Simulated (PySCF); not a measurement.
Lewis adducts of In(Cl)3. All species are isolated molecules in the gas phase. One relaxed conformer stands for each flexible species; it need not be the lowest. Strings in code marks are SMILES.

The HOMO–LUMO gap from two functionals at the same geometries (B3LYP-D3(BJ)/def2-SVP), both in PySCF: PBE-D3(BJ)/def2-TZVP and B3LYP-D3(BJ)/def2-TZVP. B3LYP has the VWN-RPA correlation part, as in Gaussian. 

| species | PBE-D3(BJ)/def2-TZVP (eV) | B3LYP-D3(BJ)/def2-TZVP (eV) |
|---|---|---|
| adduct with NH3 | 4.39 | 6.11 |
| free base H2O (`O`) | 6.89 | 8.96 |
| free base N(CH3)3 | 5.10 | 6.70 |
| adduct with pyridine ([In(Cl)3(pyridine)]) | 3.64 | 5.48 |

Over these rows, drawn at random from the members with no instability flagged (it was tested for open shells, ions and some series alone), PBE minus B3LYP-D3(BJ): mean -1.81 eV, from -2.07 eV to -1.61 eV.
